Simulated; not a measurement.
Spectroscopic constants of N2, closed-shell singlet (the spin of the measured ground state).

The constants come from a fifth-degree fit in 1/R (seven points, main isotopes). In def2 and cc sets the state is the lowest found near the PBE0 minimum, followed along R. The singlet is held restricted.

Frozen-core correlation.

The values were computed with an electronic-structure code. Values without a source in brackets are computed.

Energies at B2PLYP/def2-TZVPP:

```json
[
 {"R (Å)": "1.013217", "E (hartree)": "-109.47923902"},
 {"R (Å)": "1.040454", "E (hartree)": "-109.49276050"},
 {"R (Å)": "1.065512", "E (hartree)": "-109.49993562"},
 {"R (Å)": "1.093838", "E (hartree)": "-109.50302502"},
 {"R (Å)": "1.122165", "E (hartree)": "-109.50175220"},
 {"R (Å)": "1.154849", "E (hartree)": "-109.49597407"},
 {"R (Å)": "1.192981", "E (hartree)": "-109.48478169"}
]
```

### Question
With a reduced mass of 7.0015 u, find the minimum, the force constant and the constants.

### Answer
A fifth-degree polynomial in 1/R puts the minimum at r_e = 1.0988 Å with force constant 2280 N/m. Then ω_e = (1/2πc)√(k/μ) = 2349 cm⁻¹ and B_e = h/(8π²cμr_e²) = 1.994 cm⁻¹; the cubic and quartic terms give α_e = 0.018 and ω_e x_e = 15 cm⁻¹.
